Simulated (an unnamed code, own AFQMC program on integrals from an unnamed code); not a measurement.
C2H7AlFNS, singlet: energetics from AFQMC and coupled cluster

```yaml
atoms:
  - { symbol: C, position_ang: [-1.0386, -1.3549, -0.1507] }
  - { symbol: N, position_ang: [-0.0578, -0.3084, 0.0141] }
  - { symbol: C, position_ang: [1.2392, -0.7859, 0.4266] }
  - { symbol: Al, position_ang: [-0.4133, 1.4017, -0.2601] }
  - { symbol: F, position_ang: [-1.9438, 1.8496, -0.7405] }
  - { symbol: S, position_ang: [1.1030, 2.9397, 0.0161] }
  - { symbol: H, position_ang: [-0.7287, -2.0934, -0.9162] }
  - { symbol: H, position_ang: [-2.0075, -0.9378, -0.4649] }
  - { symbol: H, position_ang: [-1.2054, -1.9146, 0.7907] }
  - { symbol: H, position_ang: [1.9537, 0.0455, 0.5378] }
  - { symbol: H, position_ang: [1.6714, -1.4946, -0.3071] }
  - { symbol: H, position_ang: [1.1950, -1.3133, 1.4000] }
  - { symbol: H, position_ang: [0.2531, 3.9319, -0.3310] }
```

Geometry: a PBE0/def2-SVP stationary point, not shown to be a minimum. Basis def2-SVP. Noble-gas cores (and the filled d shells of Ga–Kr and In–Xe) are frozen. The unnamed code and our own AFQMC program on the same integrals; the CISD trial comes from CCSD amplitudes, and released means the phaseless constraint is let go. Error bars are statistical, one sigma.

Best estimates are CCSD(T) at the basis-set limit (def2-TZVPP/QZVPP) plus the step from CCSD(T) to the highest rung at hand in def2-SVP, named in the table (released AFQMC can keep some 10 meV of bias). Fragments are relaxed and keep their bonds. No zero-point, core-correlation or spin–orbit terms. Where CCSD(T) in the larger sets was too dear, only MP2 was extrapolated. Other levels are in def2-SVP, the functionals in def2-TZVP; a dash marks a level that is missing or breaks spin symmetry for a member.

Cautions: C₂H₇AlFNS (singlet): the released value is read at 0.63 1/Eh with a noise of 22 meV, more than in the cases checked, later times being too noisy (meV from the phaseless value at times in 1/Eh: -9 ± 22 at 0.21, 3 ± 21 at 0.42, 4 ± 22 at 0.63, -81 ± 37 at 0.90); C₂H₆AlFN (doublet): the released value is read at 0.63 1/Eh with a noise of 23 meV, more than in the cases checked, later times being too noisy (meV from the phaseless value at times in 1/Eh: 7 ± 20 at 0.21, -34 ± 25 at 0.42, -33 ± 23 at 0.63, 17 ± 35 at 0.90); HS (doublet): full CI with its own frozen core.

```
                                   process  best estimate (kcal/mol)    highest rung
Al4–S6 → C2H6AlFN (doublet) + HS (doublet)                98.5 ± 0.7  released AFQMC
                             to free atoms              1163.6 ± 0.5  released AFQMC
```

Errors against the best estimates in kcal/mol, the processes numbered in the order above:

| level | error, 1 | error, 2 |
| --- | --- | --- |
| MP2 | -4.6 | -53.5 |
| CCSD(T) | -6.7 | -67.2 |
| ph-AFQMC/CISD | -6.3 ± 0.5 | -65.7 ± 0.3 |
| CCSD(T)/CBS | 0.6 | -1.1 |
| PBE | -4.9 | 8.1 |
| r2SCAN | -4.1 | -4.6 |
| PBE0 | -4.4 | -11.4 |
| B3LYP | -7.2 | -16.9 |
| wB97M-V | 2.0 | -1.1 |
| B2PLYP | -4.3 | -21.3 |

Cost at the first geometry (cards were shared with other jobs): PBE0/def2-SVP, 7 s on 1 thread of AMD EPYC 7R13 Processor (Zen 3), with other jobs on the host; RCCSD(T)/def2-SVP, 4.2 s on 1 × NVIDIA H100 80GB HBM3 with 1 thread of AMD EPYC 7R13 Processor (Zen 3), on a shared host.

Best estimates are given only where the step beyond CCSD(T) is under 0.3 eV and no member's determinant is very poor (T1 over 0.05, or 0.07 for open shells, ⟨S²⟩ too high by 0.3, two states mixed), so the hardest cases are missing from such tables.

The functionals ran in a triple-zeta set and keep a basis error of their own, a few kJ/mol for each bond in atomization energies and more for double hybrids, so close places among them and the extrapolated levels can swap.

Each member of a difference takes its own highest rung, so a best estimate needn't equal the limit plus the step of one row. Released energies are given only where the last usable release times agree within the noise; a slower fall can still hide under it.
